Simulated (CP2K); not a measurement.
**RM1 run of C4H6F (SMILES [CH2]/C=C/CF)**

What is the vertical doublet–quartet gap of C4H6F at RM1? The job is set up through an ASE script.

Program for the calculation: CP2K 2026.2.

4 further runs of the same task are left out: 4 set aside as unsound or not needed.

**1. The structure to begin with**

C4H6F has 11 atoms, charge 0, and is taken as a doublet. SMILES: `[CH2]/C=C/CF`. The coordinates come from a GFN2-xTB relaxation. This is one conformer, not always the lowest.

Bond lengths: C1–C2 1.369 Å, C2–C3 1.377 Å, C3–C4 1.485 Å, C4–F5 1.372 Å, C1–H6 1.076 Å, C1–H7 1.074 Å, C2–H8 1.083 Å, C3–H9 1.080 Å, C4–H10 1.101 Å, C4–H11 1.101 Å. Some angles: C1–C2–C3 124.2°, C2–C3–C4 124.4°, C3–C4–F5 112.8°, C1–C2–H8 118.5°, C3–C2–H8 117.2°, C2–C1–H6 121.1°, C2–C1–H7 121.4°, C2–C3–H9 120.7°, C4–C3–H9 115.0°, C3–C4–H10 111.2°.

**2. Energy and gradient at RM1**

Contents of calc.py:

```python
import numpy as np
from ase import Atoms
from ase.calculators.cp2k import CP2K

atoms = Atoms(['C', 'C', 'C', 'C', 'F', 'H', 'H', 'H', 'H', 'H', 'H'],
              positions=[(-1.592240, 0.752420, 1.092350),
                         (-0.772280, 0.373510, 0.063750),
                         (0.454610, -0.228560, 0.232510),
                         (1.347500, -0.638530, -0.880560),
                         (0.827500, -0.341810, -2.114600),
                         (-1.307820, 0.593610, 2.117420),
                         (-2.540680, 1.221430, 0.908110),
                         (-1.099600, 0.554910, -0.952030),
                         (0.835410, -0.434460, 1.221680),
                         (2.320740, -0.128020, -0.819250),
                         (1.526860, -1.724500, -0.869390)])
atoms.set_cell([20.9, 18.9, 20.2])
atoms.center()
cp2k_input = """
&FORCE_EVAL
  METHOD QS
  &DFT
    MULTIPLICITY 2
    UKS T
    &QS
      METHOD RM1
      EPS_DEFAULT 1.0E-10
      &SE
        &COULOMB
          CUTOFF [angstrom] 50
          RC_RANGE [angstrom] 0
        &END COULOMB
        &EXCHANGE
          CUTOFF [angstrom] 50
          RC_RANGE [angstrom] 0
        &END EXCHANGE
      &END SE
    &END QS
    &POISSON
      PERIODIC NONE
      POISSON_SOLVER ANALYTIC
    &END POISSON
    &SCF
      SCF_GUESS ATOMIC
      EPS_SCF 1.0E-07
      MAX_SCF 30
      &OT
        MINIMIZER DIIS
        PRECONDITIONER FULL_ALL
      &END OT
      &OUTER_SCF
        EPS_SCF 1.0E-07
        MAX_SCF 10
      &END OUTER_SCF
    &END SCF
    &PRINT
      &MOMENTS
        PERIODIC F
        REFERENCE COM
        MAX_MOMENT 1
      &END MOMENTS
      &MO_CUBES
        NLUMO 3
        NHOMO -1
        WRITE_CUBE F
      &END MO_CUBES
      &HIRSHFELD OFF
      &END HIRSHFELD
    &END PRINT
  &END DFT
  &SUBSYS
  &END SUBSYS
&END FORCE_EVAL
"""
cp2k = CP2K(command="cp2k.psmp -s", label="run", inp=cp2k_input, basis_set=None, basis_set_file=None, potential_file=None, pseudo_potential=None, xc=None, cutoff=None, max_scf=None, charge=None, uks=False,
            force_eval_method=None, print_level="LOW", poisson_solver=None, stress_tensor=False)
atoms.calc = cp2k
e = atoms.get_potential_energy()
f = atoms.get_forces()
print(f"energy = {e:.6f} eV")
print("forces (eV/angstrom):")
for s, v in zip(atoms.get_chemical_symbols(), f):
    print(f"{s:2s} {v[0]:10.5f} {v[1]:10.5f} {v[2]:10.5f}")
```

Command:

```bash
$ OMP_NUM_THREADS=1 python calc.py
```

The program printed:

```text
energy = -1072.639276 eV
forces (eV/angstrom):
C     0.16070   -0.07364    0.21268
C    -0.06542    0.04092   -0.50375
C     0.27581   -0.13456    0.23138
C    -0.73244    0.40764   -1.49188
F     0.42270   -0.23449    0.87082
H    -0.11993    0.04782    0.34269
H    -0.28298    0.13213    0.10141
H    -0.33465    0.17112   -0.48176
H     0.18404   -0.10364    0.42775
H     0.38038    0.14185    0.15033
H     0.11181   -0.39514    0.14032
```

run.out:

```text
CP2K| version string:                                       CP2K version 2026.2
 CP2K| Input file name                                                   run.inp

[... 22 lines left out ...]
 *** WARNING in qs_kind_types.F:2264 :: Information provided in the input ***
[... 94 lines left out ...]
  Heat of formation [kcal/mol]:                               -17.85094380471715
[... 22 lines left out ...]
  *** SCF run converged in    14 steps ***
[... 11 lines left out ...]
  outer SCF iter =    2 RMS gradient =   0.82E-07 energy =        -39.4187697853
[... 3 lines left out ...]
 SE_DIPOLE| Moment [a.u.]          -0.21691474       0.12548622      -0.60545524
[... 3 lines left out ...]
 *** WARNING in qs_scf_post_se.F:140 :: Printing of MO cube files not ***
[... 28 lines left out ...]
 -------------------------------------------------------------------------------
```

It took 2.5 s on 1 thread of Arm Neoverse N1, shared host; peak memory 0.14 GiB.

**3. The quartet**

Contents of calc.py:

```python
import numpy as np
from ase import Atoms
from ase.calculators.cp2k import CP2K

atoms = Atoms(['C', 'C', 'C', 'C', 'F', 'H', 'H', 'H', 'H', 'H', 'H'],
              positions=[(-1.592240, 0.752420, 1.092350),
                         (-0.772280, 0.373510, 0.063750),
                         (0.454610, -0.228560, 0.232510),
                         (1.347500, -0.638530, -0.880560),
                         (0.827500, -0.341810, -2.114600),
                         (-1.307820, 0.593610, 2.117420),
                         (-2.540680, 1.221430, 0.908110),
                         (-1.099600, 0.554910, -0.952030),
                         (0.835410, -0.434460, 1.221680),
                         (2.320740, -0.128020, -0.819250),
                         (1.526860, -1.724500, -0.869390)])
atoms.set_cell([20.9, 18.9, 20.2])
atoms.center()
template = """
&FORCE_EVAL
 METHOD Quickstep
 &DFT
  MULTIPLICITY 4
  UKS T
  &QS
   METHOD RM1
   EPS_DEFAULT 1.0E-10
   &SE
    &COULOMB
     CUTOFF [angstrom] 50
     RC_RANGE [angstrom] 0
    &END COULOMB
    &EXCHANGE
     CUTOFF [angstrom] 50
     RC_RANGE [angstrom] 0
    &END EXCHANGE
   &END SE
  &END QS
  &POISSON
   PERIODIC NONE
   POISSON_SOLVER ANALYTIC
  &END POISSON
  &SCF
   SCF_GUESS ATOMIC
   EPS_SCF 1.0E-07
   MAX_SCF 30
   &OT
    MINIMIZER DIIS
    PRECONDITIONER FULL_SINGLE_INVERSE
   &END OT
   &OUTER_SCF
    EPS_SCF 1.0E-07
    MAX_SCF 5
   &END OUTER_SCF
  &END SCF
  &PRINT
   &MOMENTS
    PERIODIC F
    REFERENCE COM
    MAX_MOMENT 1
   &END MOMENTS
   &MO_CUBES
    NLUMO 1
    NHOMO -1
    WRITE_CUBE F
   &END MO_CUBES
   &HIRSHFELD OFF
   &END HIRSHFELD
  &END PRINT
 &END DFT
 &SUBSYS
 &END SUBSYS
&END FORCE_EVAL
"""
cp2k = CP2K(command="cp2k.psmp -s", label="calc", inp=template, basis_set=None, basis_set_file=None, potential_file=None, pseudo_potential=None, xc=None, cutoff=None, max_scf=None, charge=None, uks=False,
            force_eval_method=None, print_level="LOW", poisson_solver=None, stress_tensor=False)
atoms.calc = cp2k
print("E / eV:", round(atoms.get_potential_energy(), 6))
forces = atoms.get_forces()
print(np.array2string(forces, precision=5, suppress_small=True))
print("largest force / (eV/A): %.4f" % np.linalg.norm(forces, axis=1).max())
```

Command:

```bash
$ OMP_NUM_THREADS=1 python calc.py
```

The program printed:

```text
E / eV: -1069.392036
[[-3.24035  1.49552  4.46081]
 [-1.06589  0.6265  -5.34889]
 [ 4.91634 -2.40862  0.62924]
 [-1.02879  0.55503 -1.33512]
 [ 0.44323 -0.24544  0.87222]
 [-0.10815  0.04353  0.33534]
 [-0.27461  0.13123  0.07952]
 [-0.33297  0.16992 -0.46654]
 [ 0.17431 -0.09964  0.43608]
 [ 0.402    0.15215  0.1736 ]
 [ 0.11487 -0.42019  0.16375]]
largest force / (eV/A): 5.7127
```

calc.out:

```text
CP2K| version string:                                       CP2K version 2026.2
 CP2K| Input file name                                                  calc.inp

[... 19 lines left out ...]
 *** WARNING in qs_kind_types.F:2264 :: Information provided in the input ***
[... 98 lines left out ...]
  Heat of formation [kcal/mol]:                               180.52192252449387
[... 33 lines left out ...]
  Heat of formation [kcal/mol]:                                56.60060202796402
[... 30 lines left out ...]
  Total energy [eV]:                                        -1069.39203608828734
[... 7 lines left out ...]
 SE_DIPOLE| Dipole type                                             non-periodic
[... 4 lines left out ...]
 *** WARNING in qs_scf_post_se.F:140 :: Printing of MO cube files not ***
[... 28 lines left out ...]
 -------------------------------------------------------------------------------
```

It took 3.3 s on 1 thread of Arm Neoverse N1, shared host; peak memory 0.14 GiB.

**4. Results**

Level: RM1.

| quantity | value |
| --- | --- |
| doublet: total energy | -39.41877 Eh |
| doublet: dipole moment | 1.67 D |
| doublet: heat of formation | -18.3 kcal/mol |
| quartet: total energy | -39.29944 Eh |
| quartet: dipole moment | 1.70 D |
| quartet: heat of formation | 56.6 kcal/mol |
| vertical energy of the quartet above the doublet | 3.247 eV |

What this shows: At this shape the quartet lies 3.25 eV (75 kcal/mol) above the doublet.
